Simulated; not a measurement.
A nudged elastic band was laid between two geometries of ClH3Si + H2N (8 atoms, charge 0, multiplicity 2).

The calculation used UKS B3LYP-D4/6-31G* in the program.

- movable images: 5
- climbing image: yes
- spring: 5.0 eV/Å²
- optimiser: quadratic models (default)
- start path: through a guess of the saddle point
- force threshold: 0.05 eV/Å
- iteration limit: 60
- end points: relaxed

Image 0:

```xyz
8
Properties=species:S:1:pos:R:3
Si 0.246 0.198 0.104
H 1.294 0.935 0.840
H 0.617 0.138 -1.335
H -1.099 0.795 0.228
Cl 0.204 -1.804 0.727
N -0.473 0.048 2.963
H -1.333 -0.476 3.185
H 0.229 -0.381 3.585
```

Image 6:

```xyz
8
Properties=species:S:1:pos:R:3
Si 0.080 -0.003 -0.177
H 1.011 0.508 2.823
H 0.518 0.132 -1.597
H -1.225 0.686 0.026
Cl -0.210 -2.039 0.194
N 0.144 0.175 3.239
H -0.019 -0.769 2.896
H -0.611 0.763 2.894
```

(1) Which bonds break or form, and what moves?

(2) What energy profile does the band end with?

(3) What is the geometry of the highest image?

Results:

(1) Bonds broken: Si1–H2. Bonds formed: H2–N6. ClH3Si + H2N becomes ClH2Si + H3N.

(2) The run converged. The highest image is number 3 of 0 to 6, 0.270 eV above the first end and 0.908 eV above the last; the last end lies 0.638 eV below the first. The profile has 2 maxima (images 3, 5) with wells between them (image 4): this band takes more than one step, which may be the mechanism or a detour left from its start path. A vibrational analysis at the climbing image gives one clearly imaginary mode, 900i cm⁻¹: a first-order saddle point.

```csv
image,path coordinate (Å),energy (eV),Si1–H2 (Å),H2–N6 (Å)
0,0.00,0.000,1.48,2.90
1,1.26,0.073,1.48,2.75
2,2.51,0.123,1.48,2.43
3,3.77,0.270,1.60,1.49
4,6.06,-0.595,3.87,1.02
5,8.36,-0.514,2.95,1.02
6,10.66,-0.638,3.18,1.02
```

(3) 
```xyz
8
Properties=species:S:1:pos:R:3:forces:R:3
Si -0.014 0.075 0.112 0.00 0.00 -0.01
H -0.255 0.321 1.673 0.00 0.00 0.00
H 1.327 0.571 -0.293 0.00 0.00 0.00
H -1.070 0.724 -0.706 0.00 0.00 0.00
Cl -0.071 -1.977 -0.255 0.00 0.00 0.00
N -0.294 0.272 3.165 -0.01 0.01 0.01
H -0.654 -0.691 3.262 0.00 0.00 0.00
H 0.717 0.157 3.340 0.00 0.00 0.00
```

Run time: 12 min on 1 thread of Arm Neoverse V1, with other jobs on the host, peak memory 0.18 GiB.
